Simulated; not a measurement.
in.yaml

```yaml
crystal:
  periodic: [false, false, false]
  atoms:
    - {symbol: Al, position_ang: [0.000000, 0.000000, 1.697108]}
    - {symbol: N, position_ang: [0.000000, 0.000000, -0.285214]}
    - {symbol: N, position_ang: [0.000000, 0.000000, -1.411894]}
basis:
  gaussian: {orbitals: cc-pVTZ}
total_charge: 1
magnetization: {spin_polarized: true, initial_magnetization: 2}
correlation: {method: ccsdt_q, electrons: outside_noble_gas}
```

```sh
$ dft run in.yaml --threads 2 --pin off --events-out ev --progress --plain --max-ram 24576MiB --backend cuda --devices 0, --max-vram 18GiB
```

(1) Roughly how long does this take on 2 threads of AMD EPYC 7R13 with a shared H100 80 GB, shared host, and how much host memory?

```
1125 factors; integrals over basis functions are off by at most 1.7e-7 eV
mean field evaluation 1: about -9531.0242 eV, gradient 3.3e1 eV
mean field evaluation 2: about -9531.2471 eV, gradient 3.3e1 eV
mean field evaluation 4: about -9538.0238 eV, gradient 4.2e0 eV
mean field evaluation 8: about -9538.9061 eV, gradient 8.6e-1 eV
mean field evaluation 16: about -9538.9965 eV, gradient 1.3e-1 eV
mean field evaluation 32: about -9538.9854 eV, gradient 2.8e-1 eV
mean field evaluation 64: about -9537.2550 eV, gradient 6.2e0 eV
mean field evaluation 96: about -9535.7895 eV, gradient 1.9e1 eV
mean field evaluation 128: about -9530.0193 eV, gradient 1.9e1 eV
mean field evaluation 160: about -9538.9966 eV, gradient 4.2e-2 eV
...
cycle  12  -11.32202274 eV  change   -5.5e-4 eV  update   1.3e-4
cycle  13  -11.32208535 eV  change   -6.3e-5 eV  update   5.5e-5
cycle  14  -11.32207084 eV  change    1.5e-5 eV  update   3.2e-5
cycle  15  -11.32206287 eV  change    8.0e-6 eV  update   1.6e-5
cycle  16  -11.32208961 eV  change   -2.7e-5 eV  update   8.5e-6
cycle  17  -11.32208042 eV  change    9.2e-6 eV  update   4.4e-6
cycle  18  -11.32207075 eV  change    9.7e-6 eV  update   2.3e-6
cycle  19  -11.32206871 eV  change    2.0e-6 eV  update   1.2e-6
cycle  20  -11.32206672 eV  change    2.0e-6 eV  update   5.5e-7
cycle  21  -11.32206681 eV  change   -8.7e-8 eV  update   3.5e-7
perturbative correction -0.06130144 eV, -0.0022527865 hartree
Total energy: -9550.38022623 eV, -350.9699998338 hartree
```

Results:

(1) 20 s wall and 1.1 GiB.
